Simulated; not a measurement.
Gas-phase electronic energies from the program, PBE0-D4/def2-TZVP geometries. CCSD(T)/CBS is the MP2 limit (def2-TZVPP, def2-QZVPP) plus CCSD(T) − MP2 in def2-TZVPP, frozen cores. Functionals use def2-TZVPP. One conformer a species, not always the lowest.

Reaction (formal exchange of groups at a C–C bond): `CC(O)(O)F` + thiophene → `Cc1ccsc1` + `OC(O)F`

```tsv
level	ΔE (kcal/mol)
r2SCAN-D4	5.5
PBE	4.3
r2SCAN	5.7
HF/def2-TZVPP	4.8
```

Task: What does CCSD(T)/CBS give? (Estimate.)

Result: The calculation gave: +5.1 kcal/mol. The listed levels differ from it by 0.4, -0.8, 0.6, -0.3 kcal/mol.

Largest T1 diagnostic among the species: 0.013.

CCSD(T)/CBS has its own doubt, a few kJ/mol and more with outer-core shells, so smaller differences from it don't rank the levels.

Wall-clock times of runs on species here: PBE0-D4/def2-TZVP vibrational analysis (3 runs), 60 s to 3.8 min each. They ran on 2 to 4 threads of AMD EPYC 7R43 or Arm Neoverse V1. Shared hosts; development build.
